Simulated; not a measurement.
Molecule: sum formula H$_{2}$SiO$_{3}$Cl, net charge 0, doublet state. It need not be the lowest isomer of its formula. SMILES: [O][Si](O)(O)Cl
Geometry from a B3LYP-D3(BJ)/def2-TZVP optimisation:
```xyz
7

Si    -0.0962    -0.1320    -0.3605
Cl     0.4061     0.5507     1.5171
O     -0.6465     1.3154    -0.9294
O      1.1583    -0.7615    -1.1671
O     -1.1888    -1.3263    -0.3339
H      1.9090    -0.1913    -1.3530
H     -2.0495    -1.1438     0.0523
```
Charge 0, spin multiplicity 2.


Quantity: enthalpy of formation at 298 K (from the atomisation energy, B3LYP-D3(BJ)/def2-TZVP harmonic zero-point and thermal terms from the program, and the atoms' enthalpies of formation in the G2/97 table, which holds older values for B and Si; no spin-orbit terms, and no core term in the frozen-core levels), in kcal/mol. Valence correlation only, unless marked. Open shells are spin-unrestricted. No spin-orbit coupling. No relativistic terms. The coupled-cluster limit lacks core correlation, which all-electron functionals hold. CBS marks a two-point X^-3 extrapolation of the correlation energy; Hartree-Fock from the larger set (for Q and 5 zeta extrapolated as (X+1)exp(-9√X)).

```json
[
 {"level": "HF/cc-pV(T+d)Z", "program": "unnamed code", "enthalpy of formation at 298 K (kcal/mol)": "-10.9"},
 {"level": "HF/cc-pV(Q+d)Z", "program": "unnamed code", "enthalpy of formation at 298 K (kcal/mol)": "-13.7"},
 {"level": "SVWN5/def2-TZVPD", "program": "unnamed code", "enthalpy of formation at 298 K (kcal/mol)": "-318.7"},
 {"level": "revPBE-D4/def2-TZVPD", "program": "unnamed code + dftd4", "enthalpy of formation at 298 K (kcal/mol)": "-200.6"}
]
```

Task: Predict the CCSD(T)/CBS(cc-pV(Q+d)Z,cc-pV(5+d)Z) result.

Result: -214.0 kcal/mol
